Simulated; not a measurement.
We consider hcp Be, described by LDA (plane waves, PAW).

Run with plane-wave cutoff 500 eV, 24×16×1 k mesh (along the axes of the cell as run), Fermi–Dirac smearing 0.1 eV, scalar-relativistic PAW data made under PBE. Of the two possible (10-10) terminations, the slab has the one with the long spacing between its first two layers, on both sides.

**Question.** Estimate the surface energy of the (10-10) face and work function of the (10-10) face that the calculation returns.

**Answer.** 
* **surface energy of the (10-10) face**: 3.73 J/m²
* **work function of the (10-10) face**: 4.98 eV

The slab of 14 atoms is relaxed and unreconstructed. Its long-spacing termination isn't the one that real Be(10-10) shows, which has the short spacing outermost and is more stable.

The computed numbers hold no vibrational or temperature effects.
